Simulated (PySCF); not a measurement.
Unknowns

PySCF calculation with PBE0-D3(BJ)/def2-SVP geometry, J: B3LYP/pcJ-1 (spin–dipole term left out of most H,H and C,H couplings) and NMR shieldings at PBE0/pcSseg-1/GIAO; one conformer, non-relativistic Hamiltonian, fast rotation and ring inversion assumed for equivalent nuclei, isolated molecule.

Referencing at the same level of theory: TMS for 1H and 13C. Multiplet labels drop J under 1 Hz and among equivalent protons, and merge close values. Unscaled 3J(H,H) run several per cent high. Shifts are as computed. Against solution values, carbons near 30 ppm lie about +2 ppm off and those near 130 ppm about +5 ppm. Of 1211 compounds with measured shifts, 218 miss one by over three times the rms of a fit or turn the order of signals round; such compounds aren't used in these exercises. OH and NH positions are gas-phase values without hydrogen bonding to other molecules.

**Question.** C5H7N. 1H NMR (600 MHz, computed): δ 10.07 (br s, 1H), 7.84 (s, 1H), 1.72 (dd, J = 3.5, 1.2 Hz, 2H), 1.68 (tt, J = 3.5, 1.5 Hz, 1H), 0.92 (t, J = 1.4 Hz, 2H). 13C{1H} NMR (computed): δ 175.8 (CH), 32.9 (CH2), 16.9 (C), 14.0 (CH). Give a structure.

**Answer.** `[H]/N=C\[C@]12C[C@H]1C2`. Rings plus π bonds: 3 (2 rings in the answer). 4 carbon signals for 5 carbons: some carbons are equivalent by symmetry or fast rotation. Carbon types of the structure: 1 × C, 2 × CH, 2 × CH2, leaving 1 H on heteroatoms. δC 175.8: C=N carbon. δC 32.9, 16.9, 14.0: three-membered-ring carbon. δH 10.07: hydrogen on an imine nitrogen; exchangeable, gas-phase position. δH 1.72, 1.68, 0.92: hydrogen on a three-membered-ring carbon.

This is the structure that produced the data.

**Question.** C5H7N. 1H NMR (400 MHz, computed): δ 10.36 (br s, 1H), 7.27 (dd, J = 18.2, 2.9 Hz, 1H), 6.27 (dd, J = 18.8, 12.0 Hz, 1H), 6.25 (dd, J = 18.2, 11.4 Hz, 1H), 5.97 (d, J = 18.8 Hz, 1H), 5.81 (dd, J = 11.4, 2.9 Hz, 1H), 5.69 (d, J = 12.0 Hz, 1H). 13C{1H} NMR (computed): δ 172.3, 145.4, 141.6, 133.0, 127.7. Identify the compound.

**Answer.** SMILES C=CC(=N)C=C. The formula gives 3 degrees of unsaturation (no ring in the answer). 5 carbon signals for 5 carbons: no two carbons are equivalent. Carbon types of the structure: 1 × C, 2 × CH, 2 × CH2, leaving 1 H on heteroatoms. δC 172.3: C=N carbon. δC 145.4, 141.6: alkene CH; the olefinic region. δC 133.0, 127.7: terminal =CH2 carbon; as expected for a trigonal carbon in a double bond. δH 10.36: hydrogen on an imine nitrogen; exchangeable, gas-phase position. The protons at 5.97 and 6.27 share a coupling of 18.8 Hz (vicinal, trans across C=C). The protons at 6.25 and 7.27 share a coupling of 18.2 Hz (vicinal, trans across C=C). The protons at 5.69 and 6.27 share a coupling of 12.0 Hz (vicinal, cis across C=C). The protons at 6.25 and 5.81 share a coupling of 11.4 Hz (vicinal, cis across C=C).

The data come from this structure; uniqueness wasn't tested.

Wall times with 13 atoms in the input: PBE0/pcSseg-1 NMR shielding (2 runs), 9.5 to 12 s each; B3LYP/pcJ-1 indirect spin-spin coupling (2 runs), 27 to 30 s each. They ran on one thread of Intel Xeon Platinum 8375C (where recorded). The times give a sense of scale, and aren't a controlled comparison. Some hosts were shared with other jobs, which can slow a run.
